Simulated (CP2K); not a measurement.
# CHClF2 (difluorochloromethane): B3LYP/6-31G(d) (spherical functions)

Aim: the vertical singlet–triplet gap of CHClF2 (difluorochloromethane) at B3LYP/6-31G* (spherical functions), from 2 runs. 

The calculation is run with CP2K 2026.2.

4 further runs of the same task are left out: 2 that didn't finish, 2 set aside as unsound or not needed.

### 1 The structure to begin with

The species is CHClF2 (5 atoms), meant as a singlet with charge 0. As SMILES, `FC(F)Cl`. The coordinates come from a PBE0-D4/def2-TZVP relaxation.

Bond lengths: F1–C2 1.334 Å, C2–F3 1.334 Å, C2–Cl4 1.763 Å, C2–H5 1.090 Å. Angles: F1–C2–F3 108.3°, F1–C2–Cl4 109.7°, F3–C2–Cl4 109.7°, F1–C2–H5 110.0°, F3–C2–H5 110.0°, Cl4–C2–H5 109.0°.

### 2 A single-point energy at B3LYP/6-31G(d) (spherical functions)

The input, qs.inp:

```
&GLOBAL
 PROJECT_NAME qs
 RUN_TYPE ENERGY
 PRINT_LEVEL MEDIUM
&END GLOBAL
&FORCE_EVAL
 METHOD QUICKSTEP
 &DFT
  BASIS_SET_FILE_NAME ./6_31gs.basis
  POTENTIAL_FILE_NAME POTENTIAL
  &QS
   METHOD GAPW
   EPS_DEFAULT 1.0E-10
  &END QS
  ! real-space grids
  &MGRID
   CUTOFF 280
   REL_CUTOFF 50
   NGRIDS 4
  &END MGRID
  &POISSON
   PERIODIC NONE
   POISSON_SOLVER MULTIPOLE
  &END POISSON
  ! self-consistent field
  &SCF
   SCF_GUESS ATOMIC
   EPS_SCF 1.0E-07
   MAX_SCF 150
   ADDED_MOS 10
   &DIAGONALIZATION
    ALGORITHM STANDARD
   &END DIAGONALIZATION
   &MIXING
    METHOD DIRECT_P_MIXING
    ALPHA 0.4
   &END MIXING
  &END SCF
  &XC
   &XC_FUNCTIONAL
    &HYB_GGA_XC_B3LYP
    &END HYB_GGA_XC_B3LYP
   &END XC_FUNCTIONAL
   &HF
    FRACTION 0.2
    &SCREENING
     EPS_SCHWARZ 1.0E-10
    &END SCREENING
    &MEMORY
     MAX_MEMORY 1050
    &END MEMORY
   &END HF
  &END XC
  &PRINT
   &MOMENTS
    PERIODIC F
    REFERENCE COM
    MAX_MOMENT 1
   &END MOMENTS
   &MO ON
    ENERGIES T
    OCCUPATION_NUMBERS T
    NDIGITS 6
    &EACH
     QS_SCF 0
    &END EACH
    ADD_LAST NUMERIC
   &END MO
   &LOWDIN ON
   &END LOWDIN
   &HIRSHFELD OFF
   &END HIRSHFELD
   &MO_MOLDEN ON
    NDIGITS 8
   &END MO_MOLDEN
  &END PRINT
 &END DFT
 &SUBSYS
  ! box in angstrom
  &CELL
   ABC 9.4 8.8 9
   PERIODIC NONE
  &END CELL
  &COORD
   F      0.038900    -0.568100     1.222300
   C      0.109400     0.023600     0.028300
   F      0.844200    -0.745900    -0.776900
   Cl    -1.511000     0.208900    -0.640800
   H      0.568600     1.007800     0.125800
  &END COORD
  &TOPOLOGY
   &CENTER_COORDINATES
   &END CENTER_COORDINATES
  &END TOPOLOGY
  &KIND F
   BASIS_SET 6-31Gs
   POTENTIAL ALL
   LEBEDEV_GRID 194
   RADIAL_GRID 100
  &END KIND
  &KIND C
   BASIS_SET 6-31Gs
   POTENTIAL ALL
   LEBEDEV_GRID 194
   RADIAL_GRID 100
  &END KIND
  &KIND Cl
   BASIS_SET 6-31Gs
   POTENTIAL ALL
   LEBEDEV_GRID 194
   RADIAL_GRID 100
  &END KIND
  &KIND H
   BASIS_SET 6-31Gs
   POTENTIAL ALL
   LEBEDEV_GRID 194
   RADIAL_GRID 100
  &END KIND
 &END SUBSYS
&END FORCE_EVAL
```

Launch:

```console
OMP_NUM_THREADS=1 cp2k.psmp -i qs.inp -o qs.out
```

What it wrote:

```text
CP2K| version string:                                       CP2K version 2026.2
[...]
 GLOBAL| Method name                                                        CP2K
[...]
 GLOBAL| Run type                                                         ENERGY
[...]
 DFT| Spin restricted Kohn-Sham (RKS) calculation                            RKS
 DFT| Multiplicity                                                             1
[...]
 DFT| Charge                                                                   0
[...]
 FUNCTIONAL| HYB_GGA_XC_B3LYP:
[...]
 QS| Method:                                                                GAPW
[...]
 QS| Density cutoff [a.u.]:                                                140.0
[...]
 QS| Relative density cutoff [a.u.]:                                        25.0
[...]
                             - Atoms:                                          5
[...]
                             - Spherical basis functions:                     62
[...]
 Number of electrons:                                                         42
[...]
     1 P_Mix/Diag. 0.40E+00    3.7     0.53020612      -699.1386544179 -6.99E+02
[...]
    14 DIIS/Diag.  0.72E-07    1.0     0.00000002      -698.5650015394  0.00E+00
  *** SCF run converged in    14 steps ***
[...]
  Overlap energy of the core charge distribution:               0.00000092530810
  Self energy of the core charge distribution:               -438.49242634422620
  Core Hamiltonian energy:                                   -281.61114674582228
  Hartree energy:                                              97.88665902069536
  Exchange-correlation energy:                                -10.51118348763649
  Hartree-Fock Exchange energy:                               -10.65018316120733
[...]
                     Mulliken Population Analysis
 #  Atom  Element  Kind  Atomic population                           Net charge
       1     F        1          9.262467                             -0.262467
       2     C        2          5.603493                              0.396507
       3     F        1          9.262768                             -0.262768
       4     Cl       3         17.041954                             -0.041954
       5     H        4          0.829318                              0.170682
 # Total charge                             42.000000                  0.000000
[...]
  Dipole moment [Debye]
    X=  0.7388587E+00 Y=  0.1185740E+01 Z=  0.1939169E+00  Total=      1.4104947
 ENERGY| Total FORCE_EVAL ( QS ) energy [hartree]           -698.565001539393393
[...]
```

It took 18 s on 1 thread of Arm Neoverse V1, shared host; peak memory 0.47 GiB.

### 3 The triplet

The input, molecule.inp:

```
&GLOBAL
  PROJECT molecule
  RUN_TYPE ENERGY
  PRINT_LEVEL MEDIUM
&END GLOBAL
&FORCE_EVAL
  METHOD QUICKSTEP
  &DFT
    BASIS_SET_FILE_NAME ./6_31gs.basis
    POTENTIAL_FILE_NAME POTENTIAL
    CHARGE 0
    MULTIPLICITY 3
    SPIN_POLARIZED T
    &QS
      METHOD GAPW
      EPS_DEFAULT 1.0E-10
    &END QS
    ! real-space grids
    &MGRID
      CUTOFF 280
      REL_CUTOFF 50
      NGRIDS 4
    &END MGRID
    &POISSON
      PERIODIC NONE
      POISSON_SOLVER MULTIPOLE
    &END POISSON
    &SCF
      SCF_GUESS ATOMIC
      EPS_SCF 1.0E-06
      MAX_SCF 40
      &OT ON
        MINIMIZER DIIS
        PRECONDITIONER FULL_ALL
      &END OT
      &OUTER_SCF
        EPS_SCF 1.0E-06
        MAX_SCF 5
      &END OUTER_SCF
    &END SCF
    &XC
      &XC_FUNCTIONAL
        &HYB_GGA_XC_B3LYP
        &END HYB_GGA_XC_B3LYP
      &END XC_FUNCTIONAL
      ! exact exchange
      &HF
        FRACTION 0.2
        &SCREENING
          EPS_SCHWARZ 1.0E-10
          SCREEN_ON_INITIAL_P F
        &END SCREENING
        &INTERACTION_POTENTIAL
          POTENTIAL_TYPE COULOMB
        &END INTERACTION_POTENTIAL
        &MEMORY
          MAX_MEMORY 1050
        &END MEMORY
      &END HF
    &END XC
    &PRINT
      &MOMENTS
        PERIODIC F
        REFERENCE COM
        MAX_MOMENT 1
      &END MOMENTS
      &MO_CUBES
        NLUMO 1
        NHOMO -1
        WRITE_CUBE F
      &END MO_CUBES
      &LOWDIN ON
      &END LOWDIN
      &HIRSHFELD OFF
      &END HIRSHFELD
      &MO_MOLDEN ON
        NDIGITS 8
        NLUMO 1
      &END MO_MOLDEN
    &END PRINT
  &END DFT
  ! structure
  &SUBSYS
    &CELL
      ABC [angstrom] 9.4 8.8 9
      PERIODIC NONE
    &END CELL
    &COORD
      F      0.038900    -0.568100     1.222300
      C      0.109400     0.023600     0.028300
      F      0.844200    -0.745900    -0.776900
      Cl    -1.511000     0.208900    -0.640800
      H      0.568600     1.007800     0.125800
    &END COORD
    &TOPOLOGY
      &CENTER_COORDINATES
      &END CENTER_COORDINATES
    &END TOPOLOGY
    &KIND F
      BASIS_SET 6-31Gs
      POTENTIAL ALL
      LEBEDEV_GRID 194
      RADIAL_GRID 100
    &END KIND
    &KIND C
      BASIS_SET 6-31Gs
      POTENTIAL ALL
      LEBEDEV_GRID 194
      RADIAL_GRID 100
    &END KIND
    &KIND Cl
      BASIS_SET 6-31Gs
      POTENTIAL ALL
      LEBEDEV_GRID 194
      RADIAL_GRID 100
    &END KIND
    &KIND H
      BASIS_SET 6-31Gs
      POTENTIAL ALL
      LEBEDEV_GRID 194
      RADIAL_GRID 100
    &END KIND
  &END SUBSYS
&END FORCE_EVAL
```

Launch:

```console
OMP_NUM_THREADS=1 cp2k.psmp molecule.inp > molecule.out
```

What it wrote:

```text
CP2K| version string:                                       CP2K version 2026.2
[...]
 GLOBAL| Method name                                                        CP2K
[...]
 GLOBAL| Run type                                                         ENERGY
[...]
 DFT| Spin unrestricted (spin-polarized) Kohn-Sham calculation               UKS
 DFT| Multiplicity                                                             3
[...]
 DFT| Charge                                                                   0
[...]
 FUNCTIONAL| HYB_GGA_XC_B3LYP:
[...]
 QS| Method:                                                                GAPW
[...]
 QS| Density cutoff [a.u.]:                                                140.0
[...]
 QS| Relative density cutoff [a.u.]:                                        25.0
[...]
                             - Atoms:                                          5
[...]
                             - Spherical basis functions:                     62
[...]
 Number of electrons:                                                         22
[...]
     1 OT DIIS     0.15E+00    4.5     0.24940890      -663.6792846922 -6.64E+02
[...]
    34 OT DIIS     0.15E+00    1.9     0.00000063      -698.2887405125 -2.18E-09
  *** SCF run converged in    34 steps ***
[...]
  Overlap energy of the core charge distribution:               0.00000092530810
  Self energy of the core charge distribution:               -438.49242634422620
  Core Hamiltonian energy:                                   -281.17656963820872
  Hartree energy:                                              97.72786155071442
  Exchange-correlation energy:                                -10.53817353735006
  Hartree-Fock Exchange energy:                               -10.65937328695205
[...]
                     Mulliken Population Analysis
 #  Atom  Element  Kind  Atomic population (alpha,beta) Net charge  Spin moment
       1     F        1         4.657007     4.633121    -0.290128     0.023887
       2     C        2         3.129913     2.601117     0.268970     0.528796
       3     F        1         4.656872     4.633165    -0.290037     0.023706
       4     Cl       3         9.068660     7.749496     0.181844     1.319164
       5     H        4         0.487548     0.383101     0.129351     0.104447
 # Total charge and spin       22.000000    20.000000     0.000000     2.000000
[...]
  Dipole moment [Debye]
    X= -0.2082560E+00 Y=  0.1125190E+01 Z= -0.1835431E+00  Total=      1.1589266
[...]
 HOMO - LUMO gap [eV] :    2.239217
 ENERGY| Total FORCE_EVAL ( QS ) energy [hartree]           -698.288740512451682
[...]
```

Wall time 2.4 min (1 thread of Arm Neoverse V1, shared host); peak memory 0.57 GiB.

### 4 Summary of results

At B3LYP/6-31G* (spherical functions):

| quantity | value |
| --- | --- |
| singlet: total energy | -698.56500 Eh |
| singlet: dipole moment | 1.41 D |
| singlet: HOMO energy | -9.11 eV |
| singlet: LUMO energy | 0.47 eV |
| singlet: HOMO–LUMO gap | 9.57 eV |
| triplet: total energy | -698.28874 Eh |
| triplet: dipole moment | 1.16 D |
| triplet: HOMO energy (highest over α and β) | -1.85 eV |
| triplet: ⟨S²⟩ | 2.003 |
| vertical energy of the triplet above the singlet | 7.517 eV |

In words: At this shape the triplet lies 7.52 eV (725 kJ/mol) above the singlet.
